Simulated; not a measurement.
Relaxation of [water]+ (intended: bonds O1–H2, O1–H3; every atom displaced at random, sigma 0.30 A). Method: frozen-core MP2/cc-pVDZ, unrestricted.

Input:
```yaml
crystal:
  periodic: [false, false, false]
  atoms:
    - { symbol: O, position_ang: [0.3623, 0.9294, -0.0083] }
    - { symbol: H, position_ang: [-1.2312, -0.6367, -0.3951] }
    - { symbol: H, position_ang: [0.8688, -0.2926, 0.4034] }
basis:
  gaussian: { orbitals: cc-pVDZ }
correlation:
  method: mp2
scf:
  omitted_lower_state_checks: [cluster_reference, increment]
total_charge: 1
magnetization:
  spin_polarized: true
  initial_magnetization: 1
relax:
  f_tol: 0.004
  max_steps: 150
  escape_saddle: false
```

Output:

```
[...]
second order -3.77639577 eV of doubles, -0.00000000 eV of singles
the calculation of the forces begins
relax step   3: F+E_penalty+E_count = -2058.56383764 eV  Δ(F+E_penalty+E_count) = -1.027e0 eV  max|allowed force component| = 6.588e0 eV/Å  Δτ_max = 0.1954 Å  (44 SCF iters, accepted)
these checks for a lower state are left out or cut short: starts, cluster_reference, orbital_swaps, neighbouring_geometries, increment
integrals: 0.00 GiB planned
251 factors; integrals over basis functions are off by at most 1.2e-3 eV
mean field: 0.05 GiB planned
mean field -2056.42463395 eV, -75.5722114030 hartree, gradient 1.6e-6 eV, S^2 0.777178; 0 other end points of the search recorded, 0 dependent functions left out
1 core orbitals not correlated
reference -2056.42463395 eV, -75.5722114030 hartree; 4, 3 occupied and 19, 20 virtual orbitals, 251 factors
densities: 0.04 GiB planned
second order -4.29563135 eV of doubles, -0.00000000 eV of singles
the calculation of the forces begins
relax step   4: F+E_penalty+E_count = -2060.72026530 eV  Δ(F+E_penalty+E_count) = -2.156e0 eV  max|allowed force component| = 7.290e0 eV/Å  Δτ_max = 0.1989 Å  (44 SCF iters, accepted)
these checks for a lower state are left out or cut short: starts, cluster_reference, orbital_swaps, neighbouring_geometries, increment
integrals: 0.00 GiB planned
251 factors; integrals over basis functions are off by at most 1.2e-3 eV
mean field: 0.05 GiB planned
mean field evaluation 160: about -2057.9222 eV, gradient 7.9e-1 eV
mean field -2057.92695469 eV, -75.6274206719 hartree, gradient 3.4e-6 eV, S^2 0.757427; 0 other end points of the search recorded, 0 dependent functions left out
1 core orbitals not correlated
reference -2057.92695469 eV, -75.6274206719 hartree; 4, 3 occupied and 19, 20 virtual orbitals, 251 factors
densities: 0.04 GiB planned
second order -4.16341454 eV of doubles, -0.00000000 eV of singles
the calculation of the forces begins
relax step   5: F+E_penalty+E_count = -2062.09036923 eV  Δ(F+E_penalty+E_count) = -1.370e0 eV  max|allowed force component| = 2.038e0 eV/Å  Δτ_max = 0.1991 Å  (33 SCF iters, accepted)
these checks for a lower state are left out or cut short: starts, cluster_reference, orbital_swaps, neighbouring_geometries, increment
integrals: 0.00 GiB planned
251 factors; integrals over basis functions are off by at most 1.2e-3 eV
mean field: 0.05 GiB planned
mean field -2058.08015025 eV, -75.6330505047 hartree, gradient 1.0e-6 eV, S^2 0.756926; 0 other end points of the search recorded, 0 dependent functions left out
1 core orbitals not correlated
reference -2058.08015025 eV, -75.6330505047 hartree; 4, 3 occupied and 19, 20 virtual orbitals, 251 factors
densities: 0.04 GiB planned
second order -4.15009042 eV of doubles, -0.00000000 eV of singles
the calculation of the forces begins
relax step   6: F+E_penalty+E_count = -2062.23024067 eV  Δ(F+E_penalty+E_count) = -1.399e-1 eV  max|allowed force component| = 8.472e-1 eV/Å  Δτ_max = 0.0653 Å  (31 SCF iters, accepted)
these checks for a lower state are left out or cut short: starts, cluster_reference, orbital_swaps, neighbouring_geometries, increment
integrals: 0.00 GiB planned
251 factors; integrals over basis functions are off by at most 1.2e-3 eV
mean field: 0.05 GiB planned
mean field -2058.10153439 eV, -75.6338363574 hartree, gradient 4.9e-6 eV, S^2 0.756952; 0 other end points of the search recorded, 0 dependent functions left out
1 core orbitals not correlated
reference -2058.10153439 eV, -75.6338363574 hartree; 4, 3 occupied and 19, 20 virtual orbitals, 251 factors
densities: 0.04 GiB planned
second order -4.16244401 eV of doubles, -0.00000000 eV of singles
the calculation of the forces begins
relax step   7: F+E_penalty+E_count = -2062.26397840 eV  Δ(F+E_penalty+E_count) = -3.374e-2 eV  max|allowed force component| = 4.176e-1 eV/Å  Δτ_max = 0.0267 Å  (27 SCF iters, accepted)
these checks for a lower state are left out or cut short: starts, cluster_reference, orbital_swaps, neighbouring_geometries, increment
integrals: 0.00 GiB planned
251 factors; integrals over basis functions are off by at most 1.2e-3 eV
mean field: 0.05 GiB planned
mean field -2058.09383030 eV, -75.6335532375 hartree, gradient 5.8e-6 eV, S^2 0.757047; 0 other end points of the search recorded, 0 dependent functions left out
1 core orbitals not correlated
reference -2058.09383030 eV, -75.6335532375 hartree; 4, 3 occupied and 19, 20 virtual orbitals, 251 factors
densities: 0.04 GiB planned
second order -4.17689624 eV of doubles, -0.00000000 eV of singles
the calculation of the forces begins
mean field evaluation 192: about -2058.0943 eV, gradient 8.5e-3 eV
relax step   8: F+E_penalty+E_count = -2062.27072654 eV  Δ(F+E_penalty+E_count) = -6.748e-3 eV  max|allowed force component| = 2.158e-2 eV/Å  Δτ_max = 0.0180 Å  (27 SCF iters, accepted)
these checks for a lower state are left out or cut short: starts, cluster_reference, orbital_swaps, neighbouring_geometries, increment
integrals: 0.00 GiB planned
251 factors; integrals over basis functions are off by at most 1.2e-3 eV
mean field: 0.05 GiB planned
mean field -2058.09438222 eV, -75.6335735201 hartree, gradient 5.8e-6 eV, S^2 0.757049; 0 other end points of the search recorded, 0 dependent functions left out
1 core orbitals not correlated
reference -2058.09438222 eV, -75.6335735201 hartree; 4, 3 occupied and 19, 20 virtual orbitals, 251 factors
densities: 0.04 GiB planned
second order -4.17637548 eV of doubles, -0.00000000 eV of singles
the calculation of the forces begins
relax step   9: F+E_penalty+E_count = -2062.27075770 eV  Δ(F+E_penalty+E_count) = -3.116e-5 eV  max|allowed force component| = 5.792e-3 eV/Å  Δτ_max = 0.0016 Å  (28 SCF iters, accepted)
these checks for a lower state are left out or cut short: starts, cluster_reference, orbital_swaps, neighbouring_geometries, increment
integrals: 0.00 GiB planned
251 factors; integrals over basis functions are off by at most 1.2e-3 eV
mean field: 0.05 GiB planned
mean field -2058.09455303 eV, -75.6335797971 hartree, gradient 3.9e-6 eV, S^2 0.757046; 0 other end points of the search recorded, 0 dependent functions left out
1 core orbitals not correlated
reference -2058.09455303 eV, -75.6335797971 hartree; 4, 3 occupied and 19, 20 virtual orbitals, 251 factors
densities: 0.04 GiB planned
second order -4.17620575 eV of doubles, -0.00000000 eV of singles
the calculation of the forces begins
relax step  10: F+E_penalty+E_count = -2062.27075878 eV  Δ(F+E_penalty+E_count) = -1.079e-6 eV  max|allowed force component| = 1.402e-4 eV/Å  Δτ_max = 0.0002 Å  (20 SCF iters, accepted)
these checks for a lower state are left out or cut short: cluster_reference, increment
integrals: 0.00 GiB planned
251 factors; integrals over basis functions are off by at most 1.2e-3 eV
mean field: 0.05 GiB planned
mean field -2058.09455303 eV, -75.6335797971 hartree, gradient 3.9e-6 eV, S^2 0.757046; 1 other end points of the search recorded, 0 dependent functions left out
1 core orbitals not correlated
reference -2058.09455303 eV, -75.6335797971 hartree; 4, 3 occupied and 19, 20 virtual orbitals, 251 factors
densities: 0.04 GiB planned
second order -4.17620575 eV of doubles, -0.00000000 eV of singles
the calculation of the forces begins
mean field evaluation 224: about -2058.0946 eV, gradient 3.9e-6 eV
Total energy: -2062.27075878 eV, -75.7870525278 hartree
Atom 0 at    -0.014227     0.388623    -0.071032 Å, force     0.000007     0.000140    -0.000021 eV/Å
Atom 1 at    -0.744607    -0.275256    -0.257379 Å, force    -0.000068    -0.000082    -0.000014 eV/Å
Atom 2 at     0.758734    -0.113267     0.328411 Å, force     0.000061    -0.000058     0.000034 eV/Å
Dipole moment:     0.016850    -0.461320     0.084327 e Å
Checks for a lower state left out: cluster_reference, increment
```

Vibrations at the relaxed geometry, end of the output:

```
mean field: 0.05 GiB planned
mean field -2058.09338262 eV, -75.6335367854 hartree, gradient 5.5e-6 eV, S^2 0.757060; 0 other end points of the search recorded, 0 dependent functions left out
1 core orbitals not correlated
reference -2058.09338262 eV, -75.6335367854 hartree; 4, 3 occupied and 19, 20 virtual orbitals, 250 factors
densities: 0.04 GiB planned
second order -4.17734888 eV of doubles, -0.00000000 eV of singles
the calculation of the forces begins
Total energy: -2062.27076263 eV, -75.7870526693 hartree
Atom 0 at    -0.014227     0.388623    -0.071032 Å, force    -0.000005     0.000135    -0.000025 eV/Å
Atom 1 at    -0.744607    -0.275256    -0.257379 Å, force    -0.000066    -0.000075    -0.000014 eV/Å
Atom 2 at     0.758734    -0.113267     0.328410 Å, force     0.000071    -0.000060     0.000039 eV/Å
Dipole moment:     0.016850    -0.461320     0.084327 e Å
Vibrations: 1471.85 3425.12 3500.55 cm⁻¹, zero-point energy 0.520580 eV
Checks for a lower state left out: cluster_reference, increment
```

Outcome: the intended bonds are there; minimum. <S²> of the reference = 0.76. Bonds are judged by distance (1.2 times the sum of covalent radii, 1.32 for bridging hydrogen, 1.5 where pieces are held stiffly; atoms across a flat four-ring of two O, N, S or halogen bridges, and doubly bridged s-block atoms, are not joined).
